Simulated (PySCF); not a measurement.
# Li2: excited-state relaxation, vibronic structure

Aim: compute the excited-state relaxation, vibronic structure of Li2 (`[Li][Li]`).

Computed with PySCF 2.14.0 and routines of our own; the level stands in each step. Atoms count from 0.

## Step 1: The system as given

2 atoms, charge 0, multiplicity 1; geometry from: GFN2-xTB.

## Step 2: Optimising the geometry at B3LYP/6-31+G*

What the job is given:

```
{"job": {"xc": "B3LYP", "basis": "6-31+G*", "grid": 1, "kind": "geom"}, "charge": 0, "multiplicity": 1}
Li     1.151047    -0.002528    -0.003278
Li    -1.148291     0.003796    -0.010870
```

Run with:

```
$ OMP_NUM_THREADS=1 python excited_run.py task.json out
```

This one command runs all jobs of the session in turn.

Output:

```text
step   0  E = -15.00757156  max force = 0.019690
step   1  E = -15.01280303  max force = 0.008449
step   2  E = -15.01389961  max force = 0.004671
step   3  E = -15.01445872  max force = 0.000827
step   4  E = -15.01447943  max force = 0.000110
step   5  E = -15.01447977  max force = 0.000003
optimisation converged
```

Run time: 1.2 s. Hardware: 1 thread of Intel Xeon 6975P-C, shared host; peak memory 0.23 GiB.

Along the way:

| step | energy from step 0 (eV) | largest force component (eV/Å) |
| --- | --- | --- |
| 0 | 0.0000 | 1.0125 |
| 1 | -0.1424 | 0.4345 |
| 2 | -0.1722 | 0.2402 |
| 3 | -0.1874 | 0.0425 |
| 4 | -0.1880 | 0.0057 |
| 5 | -0.1880 | 0.0002 |

The bond:

| bond | before (Å) | after (Å) | change (Å) |
| --- | --- | --- | --- |
| Li0–Li1 | 2.299 | 2.728 | +0.429 |

The next job starts from the end point, and lists it.

| at the end point | value |
| --- | --- |
| point group (found at 0.08 Å tolerance) | Dinfh |
| rotational constants (GHz, main isotopes) | 19.355, 19.355 |
| dipole moment (D) | 0.00 |

## Step 3: Excited-state relaxation: TDA B3LYP/6-31+G*

What the job is given:

```
{"job": {"kind": "xopt", "state": "S1", "method": "TDA", "freq": true, "xc": "B3LYP", "basis": "6-31+G*", "grid": 1}, "charge": 0, "multiplicity": 1}
Li     1.365462    -0.003139    -0.002527
Li    -1.362722     0.004407    -0.011621
```

Level: TDA B3LYP/6-31+G* excited-state geometry optimisation, gas phase.

Output:

```text
final grid: 10168 points
cycle   1  E = -15.0122641935  dE = -2.754e-02  |g| = 4.269e-02  |ddm| = 1.017e+00
cycle   2  E = -15.0141471143  dE = -1.883e-03  |g| = 1.521e-02  |ddm| = 2.834e-01
cycle   3  E = -15.0144795932  dE = -3.325e-04  |g| = 3.882e-04  |ddm| = 7.289e-02
cycle   4  E = -15.0144797649  dE = -1.717e-07  |g| = 1.715e-05  |ddm| = 2.167e-03
cycle   5  E = -15.0144797656  dE = -6.100e-10  |g| = 1.294e-06  |ddm| = 1.296e-04
converged SCF energy = -15.0144797656

vertical S1 at the ground-state geometry: 2.2059 eV
step    E(state)/Eh    max force   excitation/eV  root
  0     -14.93330041   0.005388     2.2089      1
  1     -14.93429478   0.000365     2.1559      1
  2     -14.93429990   0.000170     2.1578      1
optimisation converged
vertical emission 2.1578 eV, adiabatic 2.1818 eV, Stokes shift 0.0482 eV, reorganisation 0.0241 (excited) and 0.0240 eV (ground)
zero-point change 0.0006 eV, 0-0 energy 2.1824 eV
frequencies of the excited state (cm-1): 351
```

Wall time 5.4 s (1 thread of Intel Xeon 6975P-C, shared host); peak memory 0.24 GiB.

In short:

| quantity | value |
| --- | --- |
| vertical absorption, S1 | 2.21 eV |
| adiabatic energy, S1 | 2.18 eV |
| vertical emission, S1 | 2.16 eV |
| Stokes shift, S1 | 0.05 eV |
| geometry moved (RMSD), S1 | 0.096 Å |

Bonds of the start that changed most:

| bond | start (Å) | end (Å) |
| --- | --- | --- |
| Li0–Li1 | 2.728 | 2.920 |

## Step 4: Excited-state relaxation: UKS B3LYP/6-31+G*

What the job is given:

```
{"job": {"kind": "xopt", "state": "T1", "method": "UKS", "freq": true, "xc": "B3LYP", "basis": "6-31+G*", "grid": 1}, "charge": 0, "multiplicity": 1}
Li     1.365462    -0.003139    -0.002527
Li    -1.362722     0.004407    -0.011621
```

With the program's defaults for keys left out, this is: UKS B3LYP/6-31+G* excited-state geometry optimisation, gas phase.

Output:

```text
final grid: 10168 points
cycle   1  E = -15.0122641935  dE = -2.754e-02  |g| = 4.269e-02  |ddm| = 1.017e+00
cycle   2  E = -15.0141471143  dE = -1.883e-03  |g| = 1.521e-02  |ddm| = 2.834e-01
cycle   3  E = -15.0144795932  dE = -3.325e-04  |g| = 3.882e-04  |ddm| = 7.289e-02
cycle   4  E = -15.0144797649  dE = -1.717e-07  |g| = 1.715e-05  |ddm| = 2.167e-03
cycle   5  E = -15.0144797656  dE = -6.100e-10  |g| = 1.294e-06  |ddm| = 1.296e-04
converged SCF energy = -15.0144797656

vertical T1 at the ground-state geometry: 1.0809 eV
step    E(state)/Eh    max force   <S^2>
  0     -14.97448954   0.011906    2.0000
  1     -14.97806782   0.007337    2.0000
  2     -14.97977601   0.004963    2.0000
  3     -14.98168760   0.001919    2.0000
  4     -14.98219072   0.000899    2.0000
  5     -14.98238862   0.000362    2.0000
  6     -14.98244154   0.000136    2.0000
optimisation not converged (dissociating)
```

Run time: 1.4 s. Hardware: 1 thread of Intel Xeon 6975P-C, shared host; peak memory 0.25 GiB.

Diagnosis: The run did not converge. Numbers from the part that failed are no properties of the molecule.

## Step 5: Excited-state relaxation: TDA B3LYP/6-31+G*

What the job is given:

```
{"job": {"kind": "xopt", "state": "T1", "method": "TDA", "xc": "B3LYP", "basis": "6-31+G*", "grid": 1}, "charge": 0, "multiplicity": 1}
Li     1.365462    -0.003139    -0.002527
Li    -1.362722     0.004407    -0.011621
```

With the program's defaults for keys left out, this is: TDA B3LYP/6-31+G* excited-state geometry optimisation, gas phase.

Output:

```text
final grid: 10168 points
cycle   1  E = -15.0122641935  dE = -2.754e-02  |g| = 4.269e-02  |ddm| = 1.017e+00
cycle   2  E = -15.0141471143  dE = -1.883e-03  |g| = 1.521e-02  |ddm| = 2.834e-01
cycle   3  E = -15.0144795932  dE = -3.325e-04  |g| = 3.882e-04  |ddm| = 7.289e-02
cycle   4  E = -15.0144797649  dE = -1.717e-07  |g| = 1.715e-05  |ddm| = 2.167e-03
cycle   5  E = -15.0144797656  dE = -6.100e-10  |g| = 1.294e-06  |ddm| = 1.296e-04
converged SCF energy = -15.0144797656

vertical T1 at the ground-state geometry: 1.0558 eV
step    E(state)/Eh    max force   excitation/eV  root
  0     -14.97539750   0.012640     1.0634      1
  1     -14.97927700   0.007933     0.9342      1
  2     -14.98125822   0.005239     0.8318      1
  3     -14.98327111   0.003077     0.6398      1
optimisation not converged (near crossing with ground state)
```

Run time: 1.2 s. Hardware: 1 thread of Intel Xeon 6975P-C, shared host; peak memory 0.27 GiB.

Diagnosis: The excited state lay within 0.8 eV of the ground state, the driver's bar for a possible crossing, so it stopped. The remedy is to use a multireference or spin-flip method there. Numbers from the part that failed are no properties of the molecule.

## Step 6: Vibronic structure: TDA B3LYP/6-31+G*

What the job is given:

```
{"job": {"kind": "vib", "tda": true, "freq": true, "xc": "B3LYP", "basis": "6-31+G*", "grid": 1}, "charge": 0, "multiplicity": 1}
Li     1.365462    -0.003139    -0.002527
Li    -1.362722     0.004407    -0.011621
```

Level: TDA B3LYP/6-31+G* vertical-gradient vibronic structure (displaced harmonic oscillators, Condon), gas phase.

Output:

```text
final grid: 10168 points
cycle   1  E = -15.0122641935  dE = -2.754e-02  |g| = 4.269e-02  |ddm| = 1.017e+00
cycle   2  E = -15.0141471143  dE = -1.883e-03  |g| = 1.521e-02  |ddm| = 2.834e-01
cycle   3  E = -15.0144795932  dE = -3.325e-04  |g| = 3.882e-04  |ddm| = 7.289e-02
cycle   4  E = -15.0144797649  dE = -1.717e-07  |g| = 1.715e-05  |ddm| = 2.167e-03
cycle   5  E = -15.0144797656  dE = -6.100e-10  |g| = 1.294e-06  |ddm| = 1.296e-04
converged SCF energy = -15.0144797656

Singlet excitations (eV, f): 2.206 (0.7289)  2.733 (0.6131)  2.733 (0.6131)  2.896 (0.0000)  3.160 (0.0000)  3.160 (0.0000)

State S1  2.2059 eV  f = 0.72885  H->L 0.96
  relaxed dipole 0.000 D, largest gradient of the excitation energy 0.0055 Eh/bohr
  mode    cm-1        S   lambda/meV  Raman
    1    341.1    0.6313      26.7   1.000
  reorganisation energy 0.0267 eV, total S 0.631, 0-0 2.1792 eV
  absorption maximum 2.181 eV, width 0.080 eV

State S2  2.7328 eV  f = 0.61308  H->L+2 0.92
  relaxed dipole 0.000 D, largest gradient of the excitation energy 0.0049 Eh/bohr
  mode    cm-1        S   lambda/meV  Raman
    1    341.1    0.4937      20.9   1.000
  reorganisation energy 0.0209 eV, total S 0.494, 0-0 2.7120 eV
  absorption maximum 2.714 eV, width 0.074 eV

State S3  2.7329 eV  f = 0.61312  H->L+1 0.92
  relaxed dipole 0.000 D, largest gradient of the excitation energy 0.0049 Eh/bohr
  mode    cm-1        S   lambda/meV  Raman
    1    341.1    0.4965      21.0   1.000
  reorganisation energy 0.0210 eV, total S 0.496, 0-0 2.7119 eV
  absorption maximum 2.714 eV, width 0.074 eV

State T1  1.0558 eV  f = 0.00000  H->L 0.98
  relaxed dipole 0.000 D, largest gradient of the excitation energy 0.0123 Eh/bohr
  mode    cm-1        S   lambda/meV  Raman
    1    341.1    3.1532     133.4   1.000
  reorganisation energy 0.1334 eV, total S 3.153, 0-0 0.9224 eV
  absorption maximum 1.050 eV, width 0.198 eV
```

Wall time 0.36 s (1 thread of Intel Xeon 6975P-C, shared host); peak memory 0.27 GiB.

## Step 7: Summary of results

| quantity | value |
| --- | --- |
| point group | Dinfh |
| rotational constants (main isotopes) | 19.36, 19.36 GHz |
| vertical absorption, S1 (step 3, TDA B3LYP/6-31+G*) | 2.21 eV |
| adiabatic energy, S1 (step 3, TDA B3LYP/6-31+G*) | 2.18 eV |
| vertical emission, S1 (step 3, TDA B3LYP/6-31+G*) | 2.16 eV |
| Stokes shift, S1 (step 3, TDA B3LYP/6-31+G*) | 0.05 eV |
| S1: vertical, reorganisation, 0-0, total S (step 6, TDA B3LYP/6-31+G*, modes from B3LYP/6-31+G*) | 2.21, 0.03, 2.18 eV; 0.6 |
| S2: vertical, reorganisation, 0-0, total S (step 6, TDA B3LYP/6-31+G*, modes from B3LYP/6-31+G*) | 2.73, 0.02, 2.71 eV; 0.5 |
| S3: vertical, reorganisation, 0-0, total S (step 6, TDA B3LYP/6-31+G*, modes from B3LYP/6-31+G*) | 2.73, 0.02, 2.71 eV; 0.5 |
| runs | 2 failed, 0 ended on unsound input |

In words: Relaxing lowered the energy by 0.188 eV in 5 steps; the bonded pair that moved most is Li0–Li1, from 2.299 to 2.728 Å. In step 3 (excited-state relaxation), among the bonds Li0–Li1 changes most, from 2.728 to 2.920 Å. Some states lie very close; unless symmetry makes them partners, their order is unsure. The vibronic model keeps the ground-state modes and shifts them along the gradient alone, so it can miss much of the relaxation that a full optimisation finds.
